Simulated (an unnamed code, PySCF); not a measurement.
Noncovalent pair: H2O (SMILES O) (first 3 atoms) with C2H4 (SMILES C=C); geometry from B3LYP-D3(BJ)/def2-TZVP, rigid monomers moved along the line of their centres of mass till H3···C5 is 2.24 Å.
(charge 0, multiplicity 1):
```xyz
9

O      0.13675     0.07344    -0.50662
H     -0.67680     0.52213    -0.75764
H      0.11648     0.04018     0.45891
C     -0.30814    -0.57715     2.56735
C      0.32018     0.59024     2.61756
H     -1.38763    -0.64600     2.62917
H      0.23164    -1.51096     2.46630
H      1.39980     0.65944     2.55974
H     -0.21994     1.52355     2.72234
```

Quantity: the interaction energy.

Interaction energies are E(AB) − E(A) − E(B) at the monomers' geometry in the complex; basis-set methods are counterpoise corrected.

Correlated levels freeze the cores. CBS(a, b) extrapolates the correlation energy as X⁻³ and adds the Hartree–Fock energy of set b.

Programs: unnamed code (Gaussian orbitals); PySCF for the dispersion terms. Values without a source in brackets are computed.

Costs are ratios of core time to PBE/def2-TZVPPD (roughly 4 s), for whole runs (searches for the state included, and forces where a run took them) on one shared machine, so rough; each difference counts from -75.0 meV (MP2/CBS(aug-cc-pVDZ, aug-cc-pVTZ) + ΔCCSD(T)/aug-cc-pVDZ, a level with limits of its own).

```
level                      basis functions  cost
-------------------------  ---------------  ----
PBE/def2-TZVPPD                        216    ×1
PBE-D3(BJ)/def2-TZVPPD                 216    ×1
MP2/aug-cc-pVTZ                        276    ×1
B3LYP/def2-TZVPPD                      216    ×1
B3LYP-D3(BJ)/def2-TZVPPD               216    ×1
PBE0/def2-TZVPPD                       216    ×2
PBE0-D3(BJ)/def2-TZVPPD                216    ×2
r2SCAN/def2-TZVPPD                     216    ×2
r2SCAN-D3(BJ)/def2-TZVPPD              216    ×2
wB97X-V/def2-TZVPPD                    216    ×3
wB97M-V/def2-TZVPPD                    216    ×3
CCSD(T)/aug-cc-pVDZ                    123    ×6
```

Each difference (meV): PBE/def2-TZVPPD -3.9; PBE-D3(BJ)/def2-TZVPPD -43.9; MP2/aug-cc-pVTZ -4.5; B3LYP/def2-TZVPPD 44.1; B3LYP-D3(BJ)/def2-TZVPPD -18.4; PBE0/def2-TZVPPD 1.2; PBE0-D3(BJ)/def2-TZVPPD -34.2; r2SCAN/def2-TZVPPD -18.9; r2SCAN-D3(BJ)/def2-TZVPPD -32.5; wB97X-V/def2-TZVPPD -7.0; wB97M-V/def2-TZVPPD -6.9; CCSD(T)/aug-cc-pVDZ 38.4.

The unnamed code is an electronic-structure program.
